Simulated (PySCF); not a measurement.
C₃H₃N₃.
Geometry (GFN2-xTB, Å), atoms numbered from 1 in this order:
```xyz
9
C3H3N3 angstrom
C     -0.8226   -0.6955    0.0606
C     -0.9996    0.6801   -0.1059
N      0.0437    1.4859   -0.1798
N      1.2433    0.9863   -0.0935
C      1.3832   -0.3135    0.0668
N      0.3938   -1.1985    0.1489
H     -1.6502   -1.3898    0.1223
H     -1.9715    1.1441   -0.1816
H      2.3934   -0.6930    0.1370
```

The computed photoelectron lines, unassigned: C 1s: 292.27 (area 1), 292.65 (area 1), 292.89 (area 1) eV; N 1s: 405.96 (area 1), 406.17 (area 1), 406.50 (area 1) eV.

Computed with delta-SCF UKS SCAN, pcX-2 on the ionised atom, pcseg-1 elsewhere, spin-free X2C in PySCF 2.14.0. Geometry: GFN2-xTB; no solvent, vibrations or thermal averaging.

Q: Order the carbon atoms by C 1s binding energy.

A: 292.27 eV: C2 (aromatic CH next to a ring nitrogen); 292.65 eV: C1 (aromatic CH next to a ring nitrogen); 292.89 eV: C5 (aromatic CH next to a ring nitrogen). Lowest listed C 1s: C2, bonded to N (aromatic in the SMILES), C (aromatic in the SMILES) and H. Highest, 0.62 eV above it: C5, bonded to 2 N (aromatic in the SMILES) and H. The widest gap between neighbouring values is 0.38 eV, between 292.27 and 292.65 eV.

Q: Order the nitrogen atoms by N 1s binding energy.

A: 405.96 eV: N6 (pyridine-type nitrogen); 406.17 eV: N4 (pyridine-type nitrogen); 406.50 eV: N3 (pyridine-type nitrogen). Lowest listed N 1s: N6, bonded to 2 C (aromatic in the SMILES). Highest, 0.54 eV above it: N3, bonded to N (aromatic in the SMILES) and C (aromatic in the SMILES). Summing the Pauling electronegativity differences to the bonded atoms, each weighted by its formal bond order, gives -1.47 for the lowest site and -0.74 for the highest; no listed site has a larger sum than the highest.

Bonded neighbours of each site: C1: N (aromatic in the SMILES), C (aromatic in the SMILES) and H; C2: N (aromatic in the SMILES), C (aromatic in the SMILES) and H; N3: N (aromatic in the SMILES) and C (aromatic in the SMILES); N4: N (aromatic in the SMILES) and C (aromatic in the SMILES); C5: 2 N (aromatic in the SMILES) and H; N6: 2 C (aromatic in the SMILES).

Q: Express the binding energy of N 1s of N3 in atomic units and per mole.

A: 406.50 eV = 14.9386 Eh = 39221 kJ/mol.

Run time: the PySCF run behind this (9 atoms in its input) took 26 s of wall time on one thread (processor not recorded).
